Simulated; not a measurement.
Atom: iodine atom, I (charge 0, doublet).

Total electronic energies in hartree. Valence correlation only, unless marked. UHF or UKS for open shells. Spin-orbit coupling is left out. Frozen are the shells of the preceding noble gas and the d and f shells that filled before the atom's block. In def2 rows, elements after Kr have scalar-relativistic effective core potentials. STO-3G rows are all-electron and non-relativistic. CBS(X,Y): correlation extrapolated as X^-3; Hartree-Fock from the larger set. [CCSD(T)-MP2]/basis is that difference in the basis named.

| level | program | energy (Eh) |
|---|---|---|
| HF/STO-3G | unnamed code | -6850.67625 |
| HF/def2-SVPD | unnamed code | -296.65058 |
| RI-HF/def2-TZVPPD | unnamed code | -296.65866 |
| RI-HF/def2-QZVPPD | unnamed code | -296.65977 |
| BLYP/def2-TZVPD | unnamed code | -297.62874 |
| PBE0/def2-TZVPD | unnamed code | -297.69320 |
| B2PLYP/def2-TZVPD | unnamed code | -297.40800 |
| MP2/CBS(def2-TZVPP,def2-QZVPP) | unnamed code | -296.8027 |
| MP2/CBS(def2-TZVPPD,def2-QZVPPD) | unnamed code | -296.8025 |
| SCS-MP2/def2-QZVPP | unnamed code | -296.79250 |
| CCSD/def2-SVP | unnamed code | -296.74008 |
| CCSD(T)/STO-3G | unnamed code | -6850.67625 |
| CCSD(T)/def2-QZVPP | unnamed code | -296.81374 |
| RI-MP2/CBS(def2-TZVPPD,def2-QZVPPD)+[CCSD(T)-MP2]/def2-SVPD | unnamed code | -296.8171 |
| CCSD(T)/CBS(def2-TZVPPD,def2-QZVPPD) | unnamed code | -296.8268 |

Totals of different functionals don't rank their quality; only differences between species are comparable.

The program is a code for electronic structure.
